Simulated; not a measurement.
in.yaml

```yaml
crystal:
  periodic: [false, false, false]
  atoms:
    - {symbol: F, position_ang: [0.000740, 0.012360, 1.411533]}
    - {symbol: As, position_ang: [-0.000093, -0.003783, -0.350905]}
    - {symbol: H, position_ang: [0.047871, 1.668686, -0.276063]}
    - {symbol: H, position_ang: [-0.054906, -1.620446, -0.246260]}
basis:
  gaussian: {orbitals: cc-pVDZ}
magnetization: {spin_polarized: false, initial_magnetization: 2}
hamiltonian: {xc: {name: PBE0}}
correlation: {method: ccsd, electrons: outside_noble_gas}
accuracy: high
output: {forces: true}
```

```sh
$ dft run in.yaml --threads 1 --pin off --events-out ev --progress --plain --max-ram 2393MiB
```

Log:

```
1048 factors; integrals over basis functions are off by at most 4.6e-9 eV
mean field evaluation 1: about -63575.4672 eV, gradient 2.8e1 eV
mean field evaluation 2: about -63575.5211 eV, gradient 2.8e1 eV
mean field evaluation 4: about -63576.8386 eV, gradient 4.6e0 eV
mean field evaluation 8: about -63576.8872 eV, gradient 1.7e-1 eV
mean field evaluation 16: about -63576.8872 eV, gradient 1.1e-4 eV
mean field -63576.88723426 eV, -2336.4075118971 hartree, gradient 5.9e-8 eV, S^2 2.000000; 0 other end points of the search recorded, 0 dependent functions left out
mean field evaluation 32: about -63529.6652 eV, gradient 2.1e-1 eV
15 core orbitals not correlated: weight in the atoms' cores, before any rotation towards them, 0.998 or more for the frozen orbitals, at most 0.002 for the correlated occupied ones
reference -63528.92335628 eV, -2334.6448718923 hartree; 8, 6 occupied and 28, 30 virtual orbitals, 1048 factors
second order -8.39504689 eV of doubles, -0.41981370 eV of singles
cycle   1  -8.66768022 eV  change    1.4e-1 eV  update   9.5e-2
cycle   2  -8.93724411 eV  change   -2.7e-1 eV  update   4.0e-2
cycle   3  -9.02511164 eV  change   -8.8e-2 eV  update   1.1e-2
cycle   4  -9.02493251 eV  change    1.8e-4 eV  update   2.9e-3
cycle   5  -9.02480426 eV  change    1.3e-4 eV  update   1.1e-3
cycle   6  -9.02485784 eV  change   -5.4e-5 eV  update   3.7e-4
cycle   7  -9.02477562 eV  change    8.2e-5 eV  update   1.3e-4
cycle   8  -9.02479723 eV  change   -2.2e-5 eV  update   4.3e-5
cycle   9  -9.02482195 eV  change   -2.5e-5 eV  update   2.2e-5
cycle  10  -9.02481842 eV  change    3.5e-6 eV  update   9.4e-6
cycle  11  -9.02482296 eV  change   -4.5e-6 eV  update   4.1e-6
cycle  12  -9.02482307 eV  change   -1.1e-7 eV  update   1.3e-6
cycle  13  -9.02482383 eV  change   -7.6e-7 eV  update   5.6e-7
cycle  14  -9.02482385 eV  change   -1.5e-8 eV  update   2.8e-7
cycle  15  -9.02482374 eV  change    1.1e-7 eV  update   1.3e-7
cycle  16  -9.02482373 eV  change    5.4e-9 eV  update   6.5e-8
cycle  17  -9.02482371 eV  change    2.7e-8 eV  update   2.6e-8
cycle  18  -9.02482348 eV  change    2.3e-7 eV  update   8.0e-8
cycle  19  -9.02482352 eV  change   -4.3e-8 eV  update   2.7e-8
cycle  20  -9.02482351 eV  change    1.3e-8 eV  update   9.4e-9
cycle  21  -9.02482351 eV  change   -4.4e-9 eV  update   4.1e-9
cycle  22  -9.02482351 eV  change  -4.2e-10 eV  update   1.7e-9
the calculation of the forces begins
Total energy: -63537.94817979 eV, -2334.9765280392 hartree
Atom 0 at     0.000740     0.012360     1.411533 Å, force     0.001030     0.049744     0.246251 eV/Å
Atom 1 at    -0.000093    -0.003783    -0.350905 Å, force    -0.009756     0.253682    -0.101646 eV/Å
Atom 2 at     0.047871     1.668686    -0.276063 Å, force    -0.001724    -0.354506    -0.052071 eV/Å
Atom 3 at    -0.054906    -1.620446    -0.246260 Å, force     0.010451     0.051080    -0.092534 eV/Å
Dipole moment:    -0.000321    -0.023238    -0.462251 e Å
```

Forces (eV/Å):
```
F    0.001  0.050  0.246
As  -0.010  0.254 -0.102
H   -0.002 -0.355 -0.052
H    0.010  0.051 -0.093
```

Ran on 1 thread of Arm Neoverse V2, shared host: 17 s wall, 0.22 GiB peak host memory.
